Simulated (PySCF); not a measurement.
**NEVPT2(11,10)/STO-3G run of BH2O (SMILES B[O])**

What is the vertical doublet–quartet gap of BH2O at NEVPT2(11,10)/STO-3G? The job is set up through a Python script.

The calculation is run with PySCF 2.14.0.

9 further runs of the same task are left out: 1 that didn't finish, 8 set aside as unsound or not needed.

### Step 1. The structure to begin with

The species is BH2O (4 atoms), meant as a doublet with charge 0. SMILES: `B[O]`. The coordinates come from a PBE0-D4/def2-TZVP relaxation.

Bond lengths: B1–O2 1.281 Å, B1–H3 1.211 Å, B1–H4 1.211 Å. Angles: O2–B1–H3 119.9°, O2–B1–H4 119.9°, H3–B1–H4 120.2°.

### Step 2. A single-point energy at NEVPT2(11,10)/STO-3G

Input file input.py:

```python
import numpy
from pyscf import gto, scf, mp, mcscf, mrpt

mol = gto.M(
    atom='''
B     -0.001100    -0.010300    -0.015100
O      1.025300    -0.340800     0.676900
H     -1.052600    -0.587700     0.151600
H      0.083900     0.878500    -0.833600
''',
    max_memory=1860,
    verbose=4,
    charge=0,
    spin=1,
    basis='sto-3g',
)

mf = mol.ROHF()
mf.conv_tol = 1e-10
mf.kernel()
if not mf.converged:
    mf = mf.newton().run(mf.mo_coeff, mf.mo_occ)

pt = mp.MP2(scf.addons.convert_to_uhf(mf)).run()
noons, natorbs = mcscf.addons.make_natural_orbitals(pt)
print('natural occupations', numpy.round(noons[:40], 4))
cas = mcscf.CASSCF(mf, 10, 11)
cas.fix_spin_(ss=0.75)
cas.natorb = True
cas.kernel(natorbs)
e_pt2 = mrpt.NEVPT(cas).kernel()
energy = cas.e_tot + e_pt2
print('E(%s) = %.9f' % ('NEVPT2', energy))
```

Launch:

```bash
$ OMP_NUM_THREADS=1 python input.py
```

Log:

```text
PySCF version 2.14.0

[INPUT] num. atoms = 4
[INPUT] num. electrons = 15
[INPUT] charge = 0
[INPUT] spin (= nelec alpha-beta = 2S) = 1
[INPUT] symmetry False subgroup None
[INPUT] Mole.unit = angstrom
[INPUT] Symbol           X                Y                Z      unit          X                Y                Z       unit  Magmom
[INPUT]  1 B     -0.001100000000  -0.010300000000  -0.015100000000 AA   -0.002078698737  -0.019464179083  -0.028534864481 Bohr   0.0
[INPUT]  2 O      1.025300000000  -0.340800000000   0.676900000000 AA    1.937536195517  -0.644018663252   1.279155613718 Bohr   0.0
[INPUT]  3 H     -1.052600000000  -0.587700000000   0.151600000000 AA   -1.989125718717  -1.110592043407   0.286482480484 Bohr   0.0
[INPUT]  4 H      0.083900000000   0.878500000000  -0.833600000000 AA    0.158548021851   1.660124400430  -1.575275697437 Bohr   0.0

nuclear repulsion = 25.0661859269787
number of shells = 8
number of NR pGTOs = 36
number of NR cGTOs = 12
basis = sto-3g
ecp = {}

******** <class 'pyscf.scf.rohf.ROHF'> ********
method = ROHF
initial guess = minao
damping factor = 0
level_shift factor = 0
DIIS = <class 'pyscf.scf.diis.CDIIS'>
diis_start_cycle = 1
diis_space = 8
diis_damp = 0
SCF conv_tol = 1e-10
SCF conv_tol_grad = None
SCF max_cycles = 50
direct_scf = True
direct_scf_tol = 1e-13
num. doubly occ = 7  num. singly occ = 1
Set gradient conv threshold to 1e-05
init E= -99.2322443118515
  HOMO = -0.24290481944848  LUMO = 0.207895302957734  gap/eV = 12.26690
cycle= 1 E= -99.1398969247284  delta_E= 0.0923  |g|= 0.588  |ddm|= 1.61
  HOMO = 0.010523877732039  LUMO = 0.332507383797617  gap/eV = 8.76162
cycle= 2 E= -99.2284458268667  delta_E= -0.0885  |g|= 0.65  |ddm|= 1.01
  HOMO = -0.141198013156553  LUMO = 0.315255953924201  gap/eV = 12.42075
cycle= 3 E= -99.3613441344761  delta_E= -0.133  |g|= 0.136  |ddm|= 0.478
  HOMO = -0.109412420266126  LUMO = 0.311240928877772  gap/eV = 11.44656
cycle= 4 E= -99.3816418106948  delta_E= -0.0203  |g|= 0.0412  |ddm|= 0.309
  HOMO = -0.137044950134383  LUMO = 0.309698382229642  gap/eV = 12.15651
cycle= 5 E= -99.3823561760055  delta_E= -0.000714  |g|= 0.011  |ddm|= 0.0541
  HOMO = -0.131289847146837  LUMO = 0.309376035700089  gap/eV = 11.99113
cycle= 6 E= -99.3824920548081  delta_E= -0.000136  |g|= 0.00712  |ddm|= 0.0444
  HOMO = -0.13069698270758  LUMO = 0.309348578143087  gap/eV = 11.97425
cycle= 7 E= -99.3825731981071  delta_E= -8.11e-05  |g|= 0.000621  |ddm|= 0.0166
  HOMO = -0.131539115757365  LUMO = 0.30944209838172  gap/eV = 11.99971
cycle= 8 E= -99.3825734437737  delta_E= -2.46e-07  |g|= 0.000112  |ddm|= 0.00132
  HOMO = -0.131536835527947  LUMO = 0.309422844030459  gap/eV = 11.99912
cycle= 9 E= -99.3825734652935  delta_E= -2.15e-08  |g|= 8.74e-06  |ddm|= 0.000292
  HOMO = -0.131551190589798  LUMO = 0.309419328966436  gap/eV = 11.99942
cycle= 10 E= -99.3825734653726  delta_E= -7.91e-11  |g|= 6.63e-07  |ddm|= 1.97e-05
  HOMO = -0.131551134315494  LUMO = 0.309419508671533  gap/eV = 11.99942
Extra cycle  E= -99.3825734653729  delta_E= -3.41e-13  |g|= 2.42e-07  |ddm|= 1.12e-06
converged SCF energy = -99.3825734653729

******** <class 'pyscf.mp.ump2.UMP2'> ********
nocc = (np.int64(8), np.int64(7)), nmo = (12, 12)
E(UMP2) = -99.4479209124934  E_corr = -0.065347447120518
E(SCS-UMP2) = -99.4519254356275  E_corr = -0.0693519702545526
E_corr(same-spin) = -0.0104595764885411
E_corr(oppo-spin) = -0.0548878706319769
natural occupations [2.     1.9999 1.999  1.9909 1.9881 1.9867 1.9802 1.0015 0.0217 0.0134
 0.0094 0.0092]

******** <class 'pyscf.mcscf.mc1step.CASSCF'> ********
CAS (6e+5e, 10o), ncore = 2, nvir = 0
max_cycle_macro = 50
max_cycle_micro = 4
conv_tol = 1e-07
conv_tol_grad = None
orbital rotation max_stepsize = 0.02
orbital rotation threshold for CI restart = 0.01
augmented hessian ah_max_cycle = 30
augmented hessian ah_conv_tol = 1e-12
augmented hessian ah_linear dependence = 1e-14
augmented hessian ah_level shift = 1e-08
augmented hessian ah_start_tol = 2.5
augmented hessian ah_start_cycle = 3
augmented hessian ah_grad_trust_region = 3
kf_trust_region = 3
kf_interval = 4
ci_response_space = 4
ci_grad_trust_region = 3
with_dep4 0
natorb = True
canonicalization = True
sorting_mo_energy = False
ao2mo_level = 2
internal_rotation = False
******** <class 'pyscf.fci.addons.SpinPenaltyFCISolver'> ********
max. cycles = 50
conv_tol = 1e-08
davidson only = True
linear dependence = 1e-12
level shift = 0.001
max iter space = 12
nroots = 1
pspace_size = 400
spin = None
CASCI E = -99.4805815034090  S^2 = 0.7500000
Set conv_tol_grad to 0.000316228
macro iter   1 (  9 JK    3 micro), CASSCF E = -99.4805953145035  dE = -1.38110945e-05  S^2 = 0.7500000
               |grad[o]|=0.00709  |grad[c]|=0.000438  |ddm|=0.000305  |maxRot[o]|=0.0135
macro iter   2 (  5 JK    2 micro), CASSCF E = -99.4805964602953  dE = -1.14579184e-06  S^2 = 0.7500000
               |grad[o]|=0.00022  |grad[c]|=8.06e-05  |ddm|=1.65e-05  |maxRot[o]|=0.00396
macro iter   3 (  3 JK    1 micro), CASSCF E = -99.4805965878305  dE = -1.27535159e-07  S^2 = 0.7500000
               |grad[o]|=7.4e-05  |grad[c]|=6.01e-05  |ddm|=4.76e-06  |maxRot[o]|=0.00181
macro iter   4 (  1 JK    1 micro), CASSCF E = -99.4805965878367  dE = -6.16751095e-12  S^2 = 0.7500000
               |grad[o]|=2.79e-06  |grad[c]|=5.01e-06  |ddm|=    0  |maxRot[o]|=    0
1-step CASSCF converged in   4 macro ( 18 JK   7 micro) steps
CASSCF canonicalization
Natural occ [1.99814664 1.98175761 1.9725247  1.963252   1.94561366 1.01218245
 0.0568546  0.02664564 0.02275671 0.02026598]
Natural orbital (expansion on meta-Lowdin AOs) in CAS space
               #1        #2        #3        #4        #5
0 B 1s          -0.00172  -0.01509   0.00397   0.00000  -0.00000
0 B 2s           0.11263   0.54144   0.37596   0.00026   0.00000
0 B 2px          0.12164   0.18805  -0.43145   0.36610  -0.12365
0 B 2py         -0.03917  -0.06061   0.13860   0.47269   0.32260
0 B 2pz          0.08201   0.12683  -0.29057  -0.31773   0.33747
1 O 1s           0.02652  -0.00069   0.00190   0.00000   0.00000
1 O 2s           0.91027   0.17461  -0.12240  -0.00006  -0.00000
1 O 2px          0.29339  -0.57899   0.28847   0.18330  -0.22418
1 O 2py         -0.09446   0.18640  -0.09302   0.23632   0.58491
1 O 2pz          0.19779  -0.39032   0.19461  -0.15875   0.61187
2 H 1s           0.02047   0.22217   0.46079  -0.46173   0.00000
3 H 1s           0.02047   0.22208   0.46021   0.46232   0.00000
               #6        #7        #8        #9        #10
0 B 1s          -0.00000   0.00000   0.01496   0.00001  -0.00030
0 B 2s          -0.00001  -0.00000  -0.74152  -0.00074   0.05086
0 B 2px         -0.04896   0.22418  -0.01936   0.39428   0.63705
0 B 2py         -0.06319  -0.58491   0.00565   0.51008  -0.20432
0 B 2pz          0.04246  -0.61187  -0.01250  -0.34314   0.42872
1 O 1s          -0.00000  -0.00000  -0.00407  -0.00001   0.00518
1 O 2s           0.00000   0.00000   0.18314   0.00056  -0.30320
1 O 2px          0.49741  -0.12365  -0.21097  -0.10877   0.30401
1 O 2py          0.64182   0.32260   0.06809  -0.13938  -0.09811
1 O 2pz         -0.43130   0.33747  -0.14239   0.09339   0.20517
2 H 1s           0.27055   0.00000   0.41576   0.46189   0.25552
3 H 1s          -0.27062   0.00000   0.41656  -0.46183   0.25426
<CAS-nat-orb|mo-hf>  3      3        0.82480812
<CAS-nat-orb|mo-hf>  3      4       -0.40434612
<CAS-nat-orb|mo-hf>  4      3        0.53817204
<CAS-nat-orb|mo-hf>  4      4        0.77512790
<CAS-nat-orb|mo-hf>  5      4        0.48526632
<CAS-nat-orb|mo-hf>  5      5        0.85723992
<CAS-nat-orb|mo-hf>  6      6        0.98886570
<CAS-nat-orb|mo-hf>  7      7        0.99722567
<CAS-nat-orb|mo-hf>  8      8        0.98838688
<CAS-nat-orb|mo-hf>  9      9       -0.99722567
<CAS-nat-orb|mo-hf>  10     10      -0.92744398
<CAS-nat-orb|mo-hf>  11     11       0.99949917
<CAS-nat-orb|mo-hf>  12     12       0.92743006
CASSCF energy = -99.4805965878367
CASCI E = -99.4805965878367  E(CI) = -32.5747639372702  S^2 = 0.7500000

******** <class 'pyscf.mrpt.nevpt2.NEVPT'> ********
NEVPT2 (6e+5e, 10o), ncore = 2, nvir = 0
root = 0
Natural occ [1.99814664 1.98175761 1.9725247  1.963252   1.94561366 1.01218245
 0.0568546  0.02664564 0.02275671 0.02026598]
Natural orbital (expansion on meta-Lowdin AOs) in CAS space
               #1        #2        #3        #4        #5
0 B 1s          -0.00172  -0.01509   0.00397   0.00000  -0.00000
0 B 2s           0.11263   0.54144   0.37596   0.00026   0.00000
0 B 2px          0.12164   0.18805  -0.43145   0.36610  -0.12365
0 B 2py         -0.03917  -0.06061   0.13860   0.47269   0.32260
0 B 2pz          0.08201   0.12683  -0.29057  -0.31773   0.33747
1 O 1s           0.02652  -0.00069   0.00190   0.00000   0.00000
1 O 2s           0.91027   0.17461  -0.12240  -0.00006  -0.00000
1 O 2px          0.29339  -0.57899   0.28847   0.18330  -0.22418
1 O 2py         -0.09446   0.18640  -0.09302   0.23632   0.58491
1 O 2pz          0.19779  -0.39032   0.19461  -0.15875   0.61187
2 H 1s           0.02047   0.22217   0.46079  -0.46173   0.00000
3 H 1s           0.02047   0.22208   0.46021   0.46232   0.00000
               #6        #7        #8        #9        #10
0 B 1s          -0.00000   0.00000   0.01496   0.00001  -0.00030
0 B 2s          -0.00001  -0.00000  -0.74152  -0.00074   0.05086
0 B 2px         -0.04896   0.22418  -0.01936   0.39428   0.63705
0 B 2py         -0.06319  -0.58491   0.00565   0.51008  -0.20432
0 B 2pz          0.04246  -0.61187  -0.01250  -0.34314   0.42872
1 O 1s          -0.00000  -0.00000  -0.00407  -0.00001   0.00518
1 O 2s           0.00000   0.00000   0.18314   0.00056  -0.30320
1 O 2px          0.49741  -0.12365  -0.21097  -0.10877   0.30401
1 O 2py          0.64182   0.32260   0.06809  -0.13938  -0.09811
1 O 2pz         -0.43130   0.33747  -0.14239   0.09339   0.20517
2 H 1s           0.27055   0.00000   0.41576   0.46189   0.25552
3 H 1s          -0.27062   0.00000   0.41656  -0.46183   0.25426
<CAS-nat-orb|mo-hf>  3      3        0.82480812
<CAS-nat-orb|mo-hf>  3      4       -0.40434612
<CAS-nat-orb|mo-hf>  4      3        0.53817204
<CAS-nat-orb|mo-hf>  4      4        0.77512790
<CAS-nat-orb|mo-hf>  5      4        0.48526632
<CAS-nat-orb|mo-hf>  5      5        0.85723992
<CAS-nat-orb|mo-hf>  6      6        0.98886570
<CAS-nat-orb|mo-hf>  7      7        0.99722567
<CAS-nat-orb|mo-hf>  8      8        0.98838688
<CAS-nat-orb|mo-hf>  9      9       -0.99722567
<CAS-nat-orb|mo-hf>  10     10      -0.92744398
<CAS-nat-orb|mo-hf>  11     11       0.99949917
<CAS-nat-orb|mo-hf>  12     12       0.92743006
Sr    (-1)',   E = -0.00000000000000
Si    (+1)',   E = -0.00028605135093
Sijrs (0)  ,   E = 0.00000000000000
Sijr  (+1) ,   E = -0.00000000000000
Srsi  (-1) ,   E = -0.00000000000000
Srs   (-2) ,   E = 0.00000000000000
Sij   (+2) ,   E = -0.00020733469036
Sir   (0)' ,   E = -0.00000000000000
Nevpt2 Energy = -0.000493386041284
E(NEVPT2) = -99.481089974
```

Run time: 31 s. Hardware: 1 thread of Arm Neoverse V1, shared host; peak memory 0.17 GiB.

### Step 3. The quartet at the same level

Input file geometry.xyz:

```xyz
4
BH2O
B     -0.001100    -0.010300    -0.015100
O      1.025300    -0.340800     0.676900
H     -1.052600    -0.587700     0.151600
H      0.083900     0.878500    -0.833600
```

Input file job.py:

```python
import numpy
from pyscf import gto, scf, mp, mcscf, mrpt

mol = gto.M(
    atom='geometry.xyz',
    basis='sto-3g',
    verbose=3,
    spin=3,
    charge=0,
    max_memory=1860,
)

calc0 = scf.ROHF(mol)
calc0.conv_tol = 1e-10
calc0.kernel()
if not calc0.converged:
    calc0 = calc0.newton().run(calc0.mo_coeff, calc0.mo_occ)

pt = mp.MP2(scf.addons.convert_to_uhf(calc0)).run()
noons, natorbs = mcscf.addons.make_natural_orbitals(pt)
print('natural occupations', numpy.round(noons[:40], 4))
cas = mcscf.CASSCF(calc0, 10, 11)
cas.fix_spin_(ss=3.75)
cas.natorb = True
cas.kernel(natorbs)
e_pt2 = mrpt.NEVPT(cas).kernel()
energy = cas.e_tot + e_pt2
print('E(%s) = %.9f' % ('NEVPT2', energy))
```

Launch:

```bash
$ OMP_NUM_THREADS=1 python job.py
```

Log:

```text
converged SCF energy = -99.1306769610034
E(UMP2) = -99.1710815629491  E_corr = -0.0404046019457616
E(SCS-UMP2) = -99.1752177722674  E_corr = -0.0445408112640819
natural occupations [2.     1.9999 1.9993 1.9939 1.9893 1.9889 1.0031 1.0007 0.9994 0.0107
 0.0078 0.0069]
CASSCF energy = -99.2006553318271
CASCI E = -99.2006553318271  E(CI) = -32.3007185397381  S^2 = 3.7500000
Sr    (-1)',   E = -0.00000000000000
Si    (+1)',   E = -0.00029078767030
Sijrs (0)  ,   E = 0.00000000000000
Sijr  (+1) ,   E = -0.00000000000000
Srsi  (-1) ,   E = -0.00000000000000
Srs   (-2) ,   E = 0.00000000000000
Sij   (+2) ,   E = -0.00020720943840
Sir   (0)' ,   E = -0.00000000000000
Nevpt2 Energy = -0.000497997108699
E(NEVPT2) = -99.201153329
```

Wall time 16 s (1 thread of Arm Neoverse V1, shared host); peak memory 0.16 GiB.

### Step 4. Results

Level: NEVPT2(11,10)/STO-3G.

| quantity | value |
| --- | --- |
| doublet: total energy | -99.48109 Eh |
| doublet: dipole moment (Hartree–Fock density) | 0.22 D |
| quartet: total energy | -99.20115 Eh |
| quartet: dipole moment (Hartree–Fock density) | 2.28 D |
| vertical energy of the quartet above the doublet | 7.617 eV |

At this shape the quartet lies 7.62 eV (735 kJ/mol) above the doublet. In a minimal basis such a difference can be off by several eV, whatever the method.
